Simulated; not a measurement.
The input, for the program:

```yaml
crystal:
  periodic: [false, false, false]
  atoms:
    - {symbol: P, position_ang: [0.000000, 0.000000, 0.000000]}
    - {symbol: H, position_ang: [0.895155, 0.898604, 0.896628]}
    - {symbol: H, position_ang: [-0.899376, -0.894051, 0.896955]}
    - {symbol: H, position_ang: [-0.894212, 0.894983, -0.901178]}
    - {symbol: H, position_ang: [0.898433, -0.899536, -0.892404]}
basis:
  gaussian: {orbitals: 6-31G}
total_charge: 1
correlation: {method: sc_nevpt2, electrons: all, active_space: {window: {electrons: 2, orbitals: 2}, states: [{multiplicity: 1, irrep: T2g, weights: [1]}]}}
scf: {lower_state_search: light}
```

```sh
$ dft run in.yaml --threads 1 --pin off --events-out ev --progress --plain --max-ram 2393MiB
```

How does this run end?

Stopped by an error. The input was made wrong on purpose (irrep not in the group), so the run isn't a sound calculation of what was asked.
```
the irreps are read with x along [0.707, -0.707, 0.003], y along [-0.707, -0.707, 0.000] and z along [0.002, -0.003, -1.000] of the geometry given
449 factors; integrals over basis functions are off by at most 3.5e-8 eV
mean field evaluation 1: about -9323.9362 eV, gradient 9.2e0 eV
mean field evaluation 2: about -9323.9356 eV, gradient 9.2e0 eV
mean field evaluation 4: about -9324.3001 eV, gradient 5.1e-1 eV
mean field evaluation 8: about -9324.3017 eV, gradient 2.0e-6 eV
mean field -9324.30168286 eV, -342.6617666063 hartree, gradient 2.6e-6 eV, S^2 0.000000; 0 other end points of the search recorded, 0 dependent functions left out
reference -9324.30168286 eV, -342.6617666063 hartree; 9, 9 occupied and 12, 12 virtual orbitals, 449 factors
Error: the irrep T2g is not accepted for these orbitals, which take A1, B1, B2, A2, or 1 to 4
```

Timing: the run behind this (5 atoms in its input) lasted 0.12 s of wall time on one thread of Arm Neoverse V2. The host was shared, so the time is rough. The program was a development build.
